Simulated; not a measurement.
# Two structures, one formula

The two ends of one reaction step of CH$_{5}$NOS, closed shell (PBE0-D4/def2-TZVP).

A:

H1  (-0.121, -1.505, -0.115)
S2  (0.636, 0.258, -2.014)
C3  (0.430, 1.449, -0.911)
H4  (0.621, 2.489, -1.182)
O5  (0.046, 1.347, 0.325)
H6  (-0.137, 0.368, 0.581)
N7  (-0.379, -1.213, 0.825)
H8  (-1.329, -1.514, 1.006)
H9  (0.231, -1.679, 1.486)
(Å)

B:

H1  (0.155, -0.737, -0.773)
S2  (0.558, 0.075, -1.822)
C3  (0.437, 1.557, -0.899)
H4  (0.715, 2.434, -1.511)
O5  (0.101, 1.667, 0.252)
H6  (-0.403, -0.299, 1.228)
N7  (-0.417, -1.271, 0.932)
H8  (-1.354, -1.631, 1.061)
H9  (0.207, -1.796, 1.532)
(Å)

Program: an electronic-structure code. Basis: def2-TZVPP. Cores are frozen in the correlated methods. B3LYP uses VWN-RPA correlation.

**Question.** Which structure is lower at CCSD(T), and by how much? (To be estimated.)

**Answer.** The calculation gives: A, by 18.5 kJ/mol (electronic energy, against the other). By their contacts, A is a complex of CH₂OS ([OH][CH][S]) + NH₃ and B is a complex of CH₂OS ([O][CH][SH]) + NH₃.

All methods give the same order:

```csv
method,E(B) − E(A) (kJ/mol)
SPW92,29.6
PBE-D4,15.1
BLYP-D4,10.6
r2SCAN-D4,16.6
B97M-V,12.4
PBE0-D4,19.2
B3LYP-D4,15.0
r2SCAN0-D4,20.6
BHLYP-D4,17.9
CAM-B3LYP-D4,17.8
wB97X-V,15.1
wB97M-V,19.3
B2PLYP,17.0
PBE-QIDH,21.7
RPA on PBE,16.8
HF,12.0
MP2,20.7
CCSD,16.6
CCSD(T),18.5
```

No T1 diagnostic of these runs exceeds 0.017.

Labels in which every atom is bracketed show which atoms are joined, not bond orders.

For scale, one of the runs: CCSD(T)/def2-TZVPP, 205 basis functions (an equivalent command: `dft run in.yaml --threads 4`). Time: 52 s of wall clock on 4 CPU threads; the host was shared. Peak host memory: 2.7 GiB.
